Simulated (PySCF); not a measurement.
# PH3F+ (SMILES F[PH3+]) at 6 levels

We compute a comparison of 6 runs (CCSDT/STO-3G, CCSDTQ/STO-3G, QCISD(T)/STO-3G, CISD/STO-3G, CCSD(T)/STO-3G, FCI/STO-3G) of PH3F+. The job is set up through a Python script.

Program for the calculation: PySCF 2.14.0.

7 further runs of the same task are left out: 7 set aside as unsound or not needed.

## (1) The structure to begin with

PH3F+ has 5 atoms, charge +1, and is taken as a singlet. As SMILES, `F[PH3+]`. One bond was lengthened or shortened from a relaxed shape.

Bond lengths: F1–P2 1.869 Å, P2–H3 1.382 Å, P2–H4 1.383 Å, P2–H5 1.383 Å. Angles: F1–P2–H3 102.8°, F1–P2–H4 102.8°, F1–P2–H5 102.8°, H3–P2–H4 115.3°, H3–P2–H5 115.3°, H4–P2–H5 115.3°.

## (2) A single-point energy at CCSDT/STO-3G (run 1)

Input file calc.py:

```python
from pyscf import gto, scf, cc

mol = gto.M(
    atom='''
F     -1.663140     0.304962     0.415465
P      0.122590    -0.022380    -0.030680
H      0.038180    -0.428620    -1.349370
H      0.486130    -1.008290     0.868130
H      0.718590     1.208890     0.170830
''',
    max_memory=1860,
    charge=1,
    verbose=3,
    basis='sto-3g',
)

mf = scf.RHF(mol)
mf.conv_tol = 1e-10
mf.kernel()
if not mf.converged:
    mf = mf.newton().run(mf.mo_coeff, mf.mo_occ)

mycc = cc.CCSDT(mf, frozen=6)
mycc.kernel()
e_final = mycc.e_tot
print(f'total energy: {e_final:.8f} hartree')
```

Command:

```
$ OMP_NUM_THREADS=1 python calc.py
```

What it wrote:

```text
converged SCF energy = -436.41853202512
_make_eris_incore_RCCSDT

WARN: A large `blksize` is being used, which may cause large memory consumption
      for storing contraction intermediates. If memory is sufficient, consider using
      `pyscf.cc.rccsdt_highm.RCCSDT` instead.

RCCSDT converged
E(RCCSDT) = -436.5317951011519   E_corr = -0.1132630760321489
E_corr(same-spin) = -0.00201895772855157
E_corr(oppo-spin) = -0.111244118303597
total energy: -436.53179510 hartree
```

It took 1.4 s on 1 thread of Arm Neoverse N1, shared host; peak memory 0.1 GiB.

## (3) A single-point energy at CCSDTQ/STO-3G (run 2)

Input file input.xyz:

```xyz
5

F     -1.663140     0.304962     0.415465
P      0.122590    -0.022380    -0.030680
H      0.038180    -0.428620    -1.349370
H      0.486130    -1.008290     0.868130
H      0.718590     1.208890     0.170830
```

Input file run.py:

```python
from pyscf import gto, scf, cc

mol = gto.M(
    atom='input.xyz',
    charge=1,
    max_memory=1860,
    verbose=4,
    spin=0,
    basis='sto-3g',
)

mf = scf.RHF(mol)
mf.conv_tol = 1e-10
mf.kernel()
if not mf.converged:
    mf = mf.newton().run(mf.mo_coeff, mf.mo_occ)

mycc = cc.CCSDTQ(mf, frozen=6)
mycc.kernel()
energy = mycc.e_tot
print('Final energy', energy)
```

Command:

```
$ OMP_NUM_THREADS=1 python run.py
```

What it wrote:

```text
PySCF version 2.14.0

[... 55 lines left out ...]
converged SCF energy = -436.41853202512
[... 22 lines left out ...]
Init t2, MP2 energy = -436.492399625164  E_corr(MP2) -0.073867600044
[... 17 lines left out ...]
RCCSDTQ converged
[... 3 lines left out ...]
Final energy -436.5318328592323
```

Run time: 11 s. Hardware: 1 thread of Arm Neoverse N1, shared host; peak memory 0.11 GiB.

Runs 3 to 5 aren't shown in full; the table further down has their settings and results.

## (4) A single-point energy at FCI/STO-3G (run 6)

Input file input.py:

```python
from pyscf import gto, mcscf
from pyscf import fci

system = gto.M(
    atom='''
F   -1.663140   0.304962   0.415465
P    0.122590  -0.022380  -0.030680
H    0.038180  -0.428620  -1.349370
H    0.486130  -1.008290   0.868130
H    0.718590   1.208890   0.170830
''',
    charge=1,
    spin=0,
    verbose=3,
    max_memory=1860,
    basis='sto-3g',
)

hf = system.RHF()
hf.conv_tol = 1e-10
hf.kernel()
if not hf.converged:
    hf = hf.newton().run(hf.mo_coeff, hf.mo_occ)

cas = mcscf.CASCI(hf, hf.mo_coeff.shape[-1] - 6, (system.nelec[0] - 6, system.nelec[1] - 6))  # full CI above the frozen core
cas.fcisolver = fci.direct_spin0.FCI(system)  # even spin states alone
cas.kernel()
print('<S^2> = %.4f' % cas.fcisolver.spin_square(cas.ci, cas.ncas, cas.nelecas)[0])
e_tot = cas.e_tot
print('E(%s) = %.9f' % ('FCI', e_tot))
```

Command:

```
$ OMP_NUM_THREADS=1 python input.py
```

What it wrote:

```text
converged SCF energy = -436.41853202512
CASCI E = -436.531832461986  E(CI) = -51.8266102457514  S^2 = 0.0000000
<S^2> = 0.0000
E(FCI) = -436.531832462
```

Wall time 2.5 s (1 thread of Arm Neoverse N1, shared host); peak memory 0.14 GiB.

## (5) The series

| run | level | energy (Eh) | HOMO energy (eV) | LUMO energy (eV) | HOMO–LUMO gap (eV) | wall time |
| --- | --- | --- | --- | --- | --- | --- |
| 1 | CCSDT/STO-3G | -436.531795 | -19.78 | -0.45 | 19.34 | 1.4 s |
| 2 | CCSDTQ/STO-3G | -436.531833 | -19.78 | -0.45 | 19.34 | 11 s |
| 3 | QCISD(T)/STO-3G | -436.531474 | -19.78 | -0.45 | 19.34 | 1.1 s |
| 4 | CISD/STO-3G | -436.524959 | -19.78 | -0.45 | 19.34 | 0.95 s |
| 5 | CCSD(T)/STO-3G | -436.531336 | -19.78 | -0.45 | 19.34 | 1.2 s |
| 6 | FCI/STO-3G | -436.531832 | -19.78 | -0.45 | 19.34 | 2.5 s |

## (6) Results

| quantity | value |
| --- | --- |
| run 6: total energy | -436.53183 Eh |
| run 6: HOMO energy (Hartree–Fock orbitals) | -19.78 eV |
| run 6: LUMO energy (Hartree–Fock orbitals) | -0.45 eV |
| run 6: HOMO–LUMO gap (Hartree–Fock orbitals) | 19.34 eV |
| run 6: correlation energy (6 core orbitals frozen) | -113.3 mEh |

Against full CI in this basis: CCSDT +0.0 mEh; CCSDTQ -0.0 mEh; QCISD(T) +0.4 mEh; CISD +6.9 mEh; CCSD(T) +0.5 mEh. In runs 1, 2, 3, 4, 5, 6 the basis is minimal, so the values are rough. All runs together took 19 s, the longest 11 s.
